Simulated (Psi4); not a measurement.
# UMP2/aug-cc-pVDZ (sfX2C, Cholesky decomposition, density fitting for correlation) run of HNO3 (nitric acid), part 2 of 2

Psi4 1.11.

## (3) The distorted shape at the same level

File job.in:

```
memory 1.6 GB

molecule molecule1 {
  0 1
  O      1.207417    -0.376813     0.862893
  N      0.304667    -0.166805     0.191842
  O     -0.459445    -1.323070    -0.029261
  O     -0.144848     0.778631    -0.362351
  H     -1.124984     0.726263    -0.606819
  symmetry c1
  no_reorient
  no_com
}

set basis aug-cc-pVDZ
set reference uhf
set scf_type cd
set freeze_core true
set mp2_type df
set relativistic x2c

e_tot, wfn = energy('mp2', return_wfn=True)
```

Run with:

```console
$ psi4 job.in job.out -n 1
```

job.out:

```text
Psi4 1.11 release

Relativistic analytic gradients are not implemented yet, re-routing to finite differences.

   => Loading Basis Set <=

    Name: AUG-CC-PVDZ
    Role: ORBITAL
    Keyword: BASIS

         ---------------------------------------------------------
                                   SCF
                              UHF Reference
                        1 Threads,   1525 MiB Core
         ---------------------------------------------------------

  ==> Geometry <==

    Molecular point group: c1
    Full point group: C1

    Geometry (in Angstrom), charge = 0, multiplicity = 1:

       Center              X                  Y                   Z               Mass
    ------------   -----------------  -----------------  -----------------  -----------------
         O            1.207417000000    -0.376813000000     0.862893000000    15.994914619570
         N            0.304667000000    -0.166805000000     0.191842000000    14.003074004430
         O           -0.459445000000    -1.323070000000    -0.029261000000    15.994914619570
         O           -0.144848000000     0.778631000000    -0.362351000000    15.994914619570
         H           -1.124984000000     0.726263000000    -0.606819000000     1.007825032230

  Running in c1 symmetry.

  Rotational constants: A =      0.46183  B =      0.34348  C =      0.19780 [cm^-1]
  Rotational constants: A =  13845.42236  B =  10297.19202  C =   5929.76754 [MHz]
  Nuclear repulsion =  128.969097176899311

  Charge       = 0
  Multiplicity = 1
  Electrons    = 32
  Nalpha       = 16
  Nbeta        = 16

  ==> Algorithm <==

  SCF Algorithm Type is CD.
  DIIS enabled.
  MOM disabled.
  Fractional occupation disabled.
  Guess Type is SAD.
  Energy threshold   = 1.00e-08
  Density threshold  = 1.00e-08
  Integral threshold = 1.00e-12

  ==> Primary Basis <==

  Basis Set: AUG-CC-PVDZ
    Blend: AUG-CC-PVDZ
    Number of shells: 41
    Number of basis functions: 101
    Number of Cartesian functions: 109
    Spherical Harmonics?: true
    Max angular momentum: 2

   => Loading Basis Set <=

    Name: (AUG-CC-PVDZ AUX)
    Role: DECON
    Keyword: BASIS_RELATIVISTIC

  ==> Integral Setup <==

  ==> CDJK: Cholesky-decomposed J/K Matrices <==

    J tasked:                     Yes
    K tasked:                     Yes
    wK tasked:                     No
    Integrals threads:              1
    Memory [MiB]:                1144
    Algorithm:                   Core
    Integral Cache:              NONE
    Schwarz Cutoff:             1E-12
    Cholesky tolerance:      1.00E-04
    No. Cholesky vectors:         444

 OEINTS: Using relativistic (X2C) overlap, kinetic, and potential integrals.
         ------------------------------------------------------------
         Spin-Free X2C Integrals at the One-Electron Level (SFX2C-1e)
         ------------------------------------------------------------

  ==> X2C Options <==

    Computational Basis: AUG-CC-PVDZ
    X2C Basis: (AUG-CC-PVDZ AUX)
    The X2C Hamiltonian will be computed in the X2C Basis

    Comparing only 101 out of 151 elements of H_Dirac

    The 1-norm of |H_X2C - H_Dirac| is: 60.443050350010

    WARNING: The X2C and Dirac Hamiltonians have substatially different eigenvalues!
             This is probably caused by the recontraction of the basis set.

  Minimum eigenvalue in the overlap matrix is 3.6153740705E-04.
  Reciprocal condition number of the overlap matrix is 4.7092965395E-05.
    Using symmetric orthogonalization.

  ==> Pre-Iterations <==

  SCF Guess: Superposition of Atomic Densities via on-the-fly atomic UHF (no occupation information).

   -------------------------
    Irrep   Nso     Nmo
   -------------------------
     A        101     101
   -------------------------
    Total     101     101
   -------------------------

  ==> Iterations <==

                        Total Energy        Delta E     RMS |[F,P]|

   @UHF iter SAD:  -279.27070940994537   -2.79271e+02   0.00000e+00
   @UHF iter   1:  -279.31667419384399   -4.59648e-02   8.01468e-03 DIIS/ADIIS
   @UHF iter   2:  -279.37706603189008   -6.03918e-02   7.57403e-03 DIIS/ADIIS
   @UHF iter   3:  -279.58216269278881   -2.05097e-01   7.57158e-04 DIIS/ADIIS
   @UHF iter   4:  -279.58597493381643   -3.81224e-03   4.04718e-04 DIIS/ADIIS
   @UHF iter   5:  -279.58735516518755   -1.38023e-03   1.65703e-04 DIIS/ADIIS
   @UHF iter   6:  -279.58777436754411   -4.19202e-04   7.64877e-05 DIIS
   @UHF iter   7:  -279.58790952214446   -1.35155e-04   4.21388e-05 DIIS
   @UHF iter   8:  -279.58793820983067   -2.86877e-05   1.37572e-05 DIIS
   @UHF iter   9:  -279.58794227911591   -4.06929e-06   4.31040e-06 DIIS
   @UHF iter  10:  -279.58794265037244   -3.71257e-07   1.21005e-06 DIIS
   @UHF iter  11:  -279.58794267745975   -2.70873e-08   2.41705e-07 DIIS
   @UHF iter  12:  -279.58794267838857   -9.28821e-10   8.17682e-08 DIIS
   @UHF iter  13:  -279.58794267854000   -1.51431e-10   3.53658e-08 DIIS
   @UHF iter  14:  -279.58794267857854   -3.85398e-11   1.38264e-08 DIIS
   @UHF iter  15:  -279.58794267858525   -6.70752e-12   5.77795e-09 DIIS
  Energy and wave function converged.

  ==> Post-Iterations <==

   @Spin Contamination Metric:  -2.842170943E-14
   @S^2 Expected:                0.000000000E+00
   @S^2 Observed:               -2.842170943E-14
   @S   Expected:                0.000000000E+00
   @S   Observed:                0.000000000E+00

    Orbital Energies [Eh]
    ---------------------

    Alpha Occupied:

       1A    -20.764310     2A    -20.696188     3A    -20.582846
       4A    -15.944643     5A     -1.758926     6A     -1.570617
       7A     -1.309789     8A     -1.041791     9A     -0.848729
      10A     -0.834140    11A     -0.819723    12A     -0.677593
      13A     -0.597230    14A     -0.527712    15A     -0.459017
      16A     -0.449250

    Alpha Virtual:

      17A      0.019174    18A      0.080503    19A      0.102522
      20A      0.120879    21A      0.141218    22A      0.151655
      23A      0.159566    24A      0.204431    25A      0.211264
      26A      0.232575    27A      0.243454    28A      0.268126
      29A      0.275585    30A      0.291941    31A      0.310105
      32A      0.314351    33A      0.372551    34A      0.384020
      35A      0.409460    36A      0.422202    37A      0.436660
      38A      0.493863    39A      0.533463    40A      0.599253
      41A      0.721343    42A      0.732376    43A      0.755811
      44A      0.816779    45A      0.833656    46A      0.922902
      47A      0.939690    48A      0.985286    49A      1.026932
      50A      1.063382    51A      1.106497    52A      1.131225
      53A      1.166158    54A      1.209450    55A      1.214106
      56A      1.228355    57A      1.265972    58A      1.273327
      59A      1.290724    60A      1.315311    61A      1.330202
      62A      1.349636    63A      1.435415    64A      1.478357
      65A      1.540107    66A      1.652221    67A      1.752341
      68A      1.823644    69A      1.895859    70A      1.942969
      71A      1.978854    72A      2.033135    73A      2.123026
      74A      2.168981    75A      2.265623    76A      2.274549
      77A      2.342010    78A      2.418189    79A      2.445613
      80A      2.518544    81A      2.707967    82A      2.808083
      83A      3.182127    84A      3.381448    85A      3.422887
      86A      3.553706    87A      3.571654    88A      3.598055
      89A      3.634853    90A      3.668938    91A      3.674195
      92A      3.690529    93A      3.718244    94A      3.765182
      95A      3.831170    96A      3.962013    97A      3.988869
      98A      4.004513    99A      4.159096   100A      4.334294
     101A      4.375198

    Beta Occupied:

       1A    -20.764310     2A    -20.696188     3A    -20.582846
       4A    -15.944643     5A     -1.758926     6A     -1.570617
       7A     -1.309789     8A     -1.041791     9A     -0.848729
      10A     -0.834140    11A     -0.819723    12A     -0.677593
      13A     -0.597230    14A     -0.527712    15A     -0.459017
      16A     -0.449250

    Beta Virtual:

      17A      0.019174    18A      0.080503    19A      0.102522
      20A      0.120879    21A      0.141218    22A      0.151655
      23A      0.159566    24A      0.204431    25A      0.211264
      26A      0.232575    27A      0.243454    28A      0.268126
      29A      0.275585    30A      0.291941    31A      0.310105
      32A      0.314351    33A      0.372551    34A      0.384020
      35A      0.409460    36A      0.422202    37A      0.436660
      38A      0.493863    39A      0.533463    40A      0.599253
      41A      0.721343    42A      0.732376    43A      0.755811
      44A      0.816779    45A      0.833656    46A      0.922902
      47A      0.939690    48A      0.985286    49A      1.026932
      50A      1.063382    51A      1.106497    52A      1.131225
      53A      1.166158    54A      1.209450    55A      1.214106
      56A      1.228355    57A      1.265972    58A      1.273327
      59A      1.290724    60A      1.315311    61A      1.330202
      62A      1.349636    63A      1.435415    64A      1.478357
      65A      1.540107    66A      1.652221    67A      1.752341
      68A      1.823644    69A      1.895859    70A      1.942969
      71A      1.978854    72A      2.033135    73A      2.123026
      74A      2.168981    75A      2.265623    76A      2.274549
      77A      2.342010    78A      2.418189    79A      2.445613
      80A      2.518544    81A      2.707967    82A      2.808083
      83A      3.182127    84A      3.381448    85A      3.422887
      86A      3.553706    87A      3.571654    88A      3.598055
      89A      3.634853    90A      3.668938    91A      3.674195
      92A      3.690529    93A      3.718244    94A      3.765182
      95A      3.831170    96A      3.962013    97A      3.988869
      98A      4.004513    99A      4.159096   100A      4.334294
     101A      4.375198

    Final Occupation by Irrep:
              A
    DOCC [    16 ]
    SOCC [     0 ]
    NA   [    16 ]
    NB   [    16 ]

  @UHF Final Energy:  -279.58794267858525

   => Energetics <=

    Nuclear Repulsion Energy =            128.9690971768993109
    One-Electron Energy =                -639.3490767179881686
    Two-Electron Energy =                 230.7920368625036076
    Total Energy =                       -279.5879426785852502

  UHF NO Occupations:
  HONO-2 :   14  A 2.0000000
  HONO-1 :   15  A 2.0000000
  HONO-0 :   16  A 2.0000000
  LUNO+0 :   17  A 0.0000000
  LUNO+1 :   18  A 0.0000000
  LUNO+2 :   19  A 0.0000000
  LUNO+3 :   20  A 0.0000000

Computation Completed

Properties will be evaluated at   0.000000,   0.000000,   0.000000 [a0]

Properties computed using the SCF density matrix

 Multipole Moments:

 ------------------------------------------------------------------------------------
     Multipole            Electronic (a.u.)      Nuclear  (a.u.)        Total (a.u.)
 ------------------------------------------------------------------------------------

 L = 1.  Multiply by 2.5417464519 to convert [e a0] to [Debye]
 Dipole X            :        -11.5862141           11.0221621           -0.5640520
 Dipole Y            :         16.2623044          -14.7613840            1.5009204
 Dipole Z            :         -8.9605441            8.5157163           -0.4448278
 Magnitude           :                                                    1.6639677

 ------------------------------------------------------------------------------------

	total time  =          2 seconds =       0.03 minutes

  //>>>>>>>>>>>>>>>>>>>>>>>>>>>>>>>>>>>//
  //               DFMP2               //
  //<<<<<<<<<<<<<<<<<<<<<<<<<<<<<<<<<<<//

   => Loading Basis Set <=

    Name: (AUG-CC-PVDZ AUX)
    Role: RIFIT
    Keyword: DF_BASIS_MP2

	 --------------------------------------------------------
	                          DF-MP2
	      2nd-Order Density-Fitted Moller-Plesset Theory
	              UMP2 Wavefunction,   1 Threads

	 --------------------------------------------------------

	 --------------------------------------------------------
	                 NBF =   101, NAUX =   311
	 --------------------------------------------------------
	   CLASS    FOCC     OCC    AOCC    AVIR     VIR    FVIR
	   ALPHA       4      16      12      85      85       0
	    BETA       4      16      12      85      85       0
	 --------------------------------------------------------

	-----------------------------------------------------------
	 ==================> DF-MP2 Energies <====================
	-----------------------------------------------------------
	 Reference Energy          =    -279.5879426785852502 [Eh]
	 Singles Energy            =      -0.0000000000000000 [Eh]
	 Same-Spin Energy          =      -0.2162298451245413 [Eh]
	 Opposite-Spin Energy      =      -0.5563878986412456 [Eh]
	 Correlation Energy        =      -0.7726177437657868 [Eh]
	 Total Energy              =    -280.3605604223510568 [Eh]
	-----------------------------------------------------------
	 ================> DF-SCS-MP2 Energies <==================
	-----------------------------------------------------------
	 SCS Same-Spin Scale       =       0.3333333333333333 [-]
	 SCS Opposite-Spin Scale   =       1.2000000000000000 [-]
	 SCS Same-Spin Energy      =      -0.0720766150415137 [Eh]
	 SCS Opposite-Spin Energy  =      -0.6676654783694947 [Eh]
	 SCS Correlation Energy    =      -0.7397420934110085 [Eh]
	 SCS Total Energy          =    -280.3276847719962461 [Eh]
	-----------------------------------------------------------

	total time  =          1 seconds =       0.02 minutes

    Psi4 run time: 0:00:02.44
```

Wall time 3.3 s (1 thread of Intel Xeon 6975P-C (Granite Rapids), shared host); peak memory 0.27 GiB.

## (4) What came out

What follows sums up all 2 parts.

Level: UMP2/aug-cc-pVDZ (sfX2C, Cholesky decomposition, density fitting for correlation), 4 core orbitals frozen.

| quantity | value |
| --- | --- |
| first shape: total energy | -280.45204 Eh |
| first shape: HOMO energy (Hartree–Fock orbitals) | -13.65 eV |
| first shape: LUMO energy (Hartree–Fock orbitals) | 0.78 eV |
| first shape: HOMO–LUMO gap (Hartree–Fock orbitals) | 14.44 eV |
| first shape: correlation energy (4 core orbitals frozen) | -779.7 mEh |
| distorted shape: total energy | -280.36056 Eh |
| distorted shape: HOMO energy (Hartree–Fock orbitals) | -12.22 eV |
| distorted shape: LUMO energy (Hartree–Fock orbitals) | 0.52 eV |
| distorted shape: HOMO–LUMO gap (Hartree–Fock orbitals) | 12.75 eV |
| distorted shape: correlation energy (4 core orbitals frozen) | -772.6 mEh |
| energy change with the atoms displaced | 2.489 eV |

**Reading.** With the atoms displaced the energy rises by 2.49 eV (57 kcal/mol). The first shape isn't relaxed at this level, so the change isn't measured from a minimum.
